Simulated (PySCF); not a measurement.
Gas-phase reaction: 5 AlH2Cl + 2 C3H7 (n-propyl) + C4H6 (cyclic) → 5 Al(CH3)2Cl

Energies from PySCF, thermal terms from the rigid-rotor harmonic-oscillator model, ideal gas at 1 bar. † marks an energy on the PBE0/def2-TZVP geometry and frequencies; other levels use their own. MP2 freezes the core. Open shells (unrestricted): C3H7 (n-propyl) (multiplicity 2); the rest are closed-shell singlets. B3LYP is the form with VWN-RPA correlation. AlH2Cl, Al(CH3)2Cl: computed as isolated molecules; such fragments, hydroxides, amides, oligomers or adducts are transient or little studied in the gas. MP2 isn't extrapolated to the basis-set limit.

LDA/def2-TZVP† gives ΔH°(298 K) = -1124 kJ.

**Question.** What do B3LYP/def2-TZVP†, MP2/def2-SVP†, PBE0/def2-TZVP give?

**Answer.** B3LYP/def2-TZVP†: -977 kJ; MP2/def2-SVP†: -969 kJ; PBE0/def2-TZVP: -1021 kJ. For scale, ΔH°(298 K) is -1124 kJ at this level, -1046 kJ at ωB97M-V/def2-TZVP†, and runs from -1124 to -770 kJ over the 18 levels computed.
